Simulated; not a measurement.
Mulliken charges of C₃H₄FNO, SMILES `N#CCOCF` from r2SCAN/def2-TZVPP (PBE0-D4/def2-TZVP geometry).

```csv
atom,x (Å),y (Å),z (Å),charge (e)
N1,-1.955,-1.728,1.896,-0.036
C2,-1.419,-1.032,1.157,-0.201
C3,-0.777,-0.126,0.213,0.199
O4,0.585,-0.470,0.097,-0.275
C5,1.325,0.465,-0.582,0.267
F6,0.959,0.514,-1.908,-0.234
H7,-0.893,0.903,0.581,0.072
H8,-1.288,-0.201,-0.752,0.098
H9,2.367,0.148,-0.523,0.068
H10,1.179,1.475,-0.177,0.043
```

By hand: the dipole of these point charges (1 e Å = 4.8032 D).

Σ q r = (0.191, 0.497, -0.069) e Å, of length 0.537 e Å = 2.58 D.

How does the dipole of the full density compare? (Best estimate.)

Computed: (0.318, 0.649, -0.255) e Å, 3.68 D; the point charges give 0.70 times that, at 13° from its direction.

Point charges leave out the atoms' own dipoles, such as those of lone pairs, and Mulliken's split depends on the basis, so the two needn't agree.

Wall times of runs on this molecule (10 atoms): PBE0-D4/def2-TZVPP single point, 2.1 s; PBE0-D4/def2-TZVP relaxation, 20 s. They ran on 4 threads of Arm Neoverse V2. The hosts were shared, so the times are rough. The program was a development build.
